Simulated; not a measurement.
**Structure relaxation of Hf3Pt**

These are results of an electronic-structure code, DFT PBE, scalar-relativistic, plane waves, PAW, not measurements. Cutoff 420 eV, Γ-centred k mesh, Gaussian smearing, no spin polarisation in the final step.

Hf3Pt was placed on the BiF3 (D0_3) structure type (Fm-3m, No. 225), with Pt in place of Bi, Hf in place of F, at a guessed volume.

```
CELL_PARAMETERS angstrom
0.00000 3.49502 3.49502
3.49502 0.00000 3.49502
3.49502 3.49502 0.00000
ATOMIC_POSITIONS crystal
Hf 0.50000 0.50000 0.50000
Hf 0.25000 0.25000 0.25000
Hf 0.75000 0.75000 0.75000
Pt 0.00000 0.00000 0.00000
```

Cell and atoms relax at zero pressure; the relaxation can't lower the symmetry of the start. After a coarse first stage the cell is made exact in the group found at 0.06 Å.

The zero of energy is the elements' standard structures at the same level; no fitted shifts are applied.

(1) Which crystal results?

(2) What are its volume, energy, density and gap?

Answers

(1) It keeps Fm-3m (No. 225). The result has the BiF3 (D0_3) structure. Conventional cell: a = 6.788 Å. Around Hf on Wyckoff site b (1 atom of the primitive cell) lie 8 Hf at 2.94 Å and 6 Pt at 3.39 Å; around Hf on Wyckoff site c (2 atoms of the primitive cell) lie 4 Hf at 2.94 Å, 4 Pt at 2.94 Å and 6 Hf at 3.39 Å; Pt is coordinated by 8 Hf at 2.94 Å and 6 Hf at 3.39 Å.

```xyz
4
Lattice="0.0000 3.3941 3.3941 3.3941 0.0000 3.3941 3.3941 3.3941 0.0000" Properties=species:S:1:pos:R:3 pbc="T T T"
Hf    3.3941    3.3941    3.3941
Hf    1.6970    1.6970    1.6970
Hf    5.0911    5.0911    5.0911
Pt    0.0000    0.0000    0.0000
```

(2) The volume per atom is 19.55 Å³, the density is 15.51 g/cm³ and the energy over the elements is -0.32 eV/atom. The gap on the 12×12×12 mesh is 0 eV (a metal).

The final run used a 12×12×12 mesh on its 4-atom cell and 0.10 eV smearing. For metals, differences of a few meV/atom aren't resolved. Spin–orbit coupling is left out. A structure relaxed within its symmetry needn't be a true minimum.

Cost: 3 runs of about 2.2 core-minutes in all, on Arm Neoverse V1 (shared hosts).